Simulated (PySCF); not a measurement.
## Partial charges of `CC(C)C=O`

Compound: C₄H₈O.
SMILES with atom numbers: `[CH3:1][CH:2]([CH3:3])[CH:4]=[O:5]` (hydrogens: H6, H7, H8 on C1; H9 on C2; H10, H11, H12 on C3; H13 on C4)

Geometry (PBE0-D3(BJ)/def2-SVP, Å), atoms numbered from 1 in this order:
```
atom  x, y, z in Å
C1     0.5111    1.3094   -0.2305
C2     0.2114   -0.0740    0.3177
C3    -1.2836   -0.3771    0.4206
C4     0.8917   -1.1566   -0.4852
O5     1.5937   -0.9703   -1.4418
H6     0.1197    1.4138   -1.2540
H7     0.0508    2.0881    0.3955
H8     1.5939    1.4924   -0.2775
H9     0.6397   -0.1727    1.3358
H10   -1.7688   -0.2906   -0.5647
H11   -1.4696   -1.3938    0.8014
H12   -1.7778    0.3310    1.1018
H13    0.6879   -2.1997   -0.1191
```

Density: PBE0/pcSseg-1 (PySCF); schemes: Mulliken, IAO, Hirshfeld and ESP-fitted. One conformer (not necessarily the lowest) at the PBE0-D3(BJ)/def2-SVP geometry, without solvent, vibrations or thermal averaging.

**Question.** Tabulate the Mulliken, IAO, Hirshfeld and ESP-fitted charges.

**Answer.** In e; atoms taken as equivalent share a row and are averaged (×n: the atom named and its like, n in all):

```csv
atom,environment,Mulliken,IAO,Hirshfeld,ESP-fitted
C1/C3,methyl carbon,-0.236,-0.410,-0.114,-0.516
C2,sp3 carbon next to a carbonyl,-0.422,-0.148,-0.027,+0.437
C4,aldehyde carbon,+0.284,+0.269,+0.137,+0.323
O5,aldehyde oxygen,-0.345,-0.387,-0.218,-0.430
H6 (×6),methyl hydrogen,+0.123,+0.142,+0.042,+0.126
H9,methine hydrogen,+0.147,+0.146,+0.048,-0.044
H13,formyl hydrogen,+0.073,+0.086,+0.037,-0.007
```

Mean size of the charges over all atoms: ESP-fitted 0.233 e, IAO 0.209 e, Mulliken 0.191 e, Hirshfeld 0.073 e. Each set sums to the total charge, 0, to within 0.001 e. The ESP scheme fits charges at the nuclei, held to the total charge, to the electrostatic potential on points at 1.4 to 2.0 times the van der Waals radii.

Some averages cover members that differ in this geometry: C1/C3, Mulliken -0.254 to -0.219; H6 (×6), ESP-fitted +0.105 to +0.134 e.

Lowest charge. The schemes don't all agree: Mulliken C2 (-0.422); IAO C1/C3 (-0.410); Hirshfeld O5 (-0.218); ESP-fitted C1/C3 (-0.516).

Highest charge. The schemes don't all agree: Mulliken C4 (+0.284); IAO C4 (+0.269); Hirshfeld C4 (+0.137); ESP-fitted C2 (+0.437).

**Question.** Sum the charges by element, for elements with more than one atom.

**Answer.** 
| element | atoms | Mulliken | IAO | Hirshfeld | ESP-fitted |
| --- | --- | --- | --- | --- | --- |
| C | 4 | -0.611 | -0.700 | -0.119 | -0.273 |
| H | 8 | +0.957 | +1.086 | +0.337 | +0.703 |

**Question.** How closely do the schemes follow one another over all atoms?

**Answer.** Correlation coefficient and root-mean-square difference: IAO with Hirshfeld 0.95, 0.154 e; Mulliken with IAO 0.90, 0.104 e; Mulliken with Hirshfeld 0.86, 0.146 e; Hirshfeld with ESP-fitted 0.79, 0.227 e; IAO with ESP-fitted 0.79, 0.179 e; Mulliken with ESP-fitted 0.47, 0.270 e.

The PBE0/pcSseg-1 NMR shielding run behind this (13 atoms in its input) took 8.4 s of wall time on one thread (processor not recorded).
